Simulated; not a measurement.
# Worked example: basis-set limit for C4H8O (ethyl vinyl ether)

C4H8O has 13 atoms, charge 0, and is taken as a singlet. As SMILES, `C=COCC`. The shape is that of a PBE0-D4/def2-TZVP optimisation. This is one conformer, not always the lowest.

MP2 energies, 5 core orbitals frozen:

```tsv
basis	X	functions	Hartree–Fock (Eh)	correlation (Eh)
jun-cc-pV(D+d)Z	2	130	-230.980763	-0.745464
jun-cc-pV(T+d)Z	3	307	-231.046244	-0.919337
```

The +d sets add a tight d function on Al to Ar only. The correlation energy converges as X⁻³, the Hartree–Fock energy about exponentially.

Q: Estimate the basis-set limit from the two largest sets.

A: 
1. Correlation: E(∞) = (3³ E(3) − 2³ E(2))/(3³ − 2³) = (27 × (-0.919337) − 8 × (-0.745464))/19 = -0.992547 Eh.
2. Hartree–Fock: take the larger basis, -231.046244 Eh; it moved by -65.48 mEh in the last step.
3. Total: -231.046244 + (-0.992547) = -232.038791 Eh.
4. jun-cc-pV(T+d)Z holds 92.6 % of the extrapolated correlation energy, jun-cc-pV(D+d)Z 75.1 %.

This is an estimate of the method's limit, not an exact energy. Double-zeta sets lie outside the range where X⁻³ holds well, so a D–T extrapolation is rough.

Timing: of two timed runs behind this (inputs of 13 atoms), the shorter needed 2.5 s of wall time and the longer 17 s, on one thread of Arm Neoverse V2. Launch command of the longer: `dft run job.yaml --threads 1 --pin off --max-ram 3480MiB --events-out events.jsonl --progress --plain --runs-dir runs`. The hosts were shared, so the times are rough. The program was a development build.
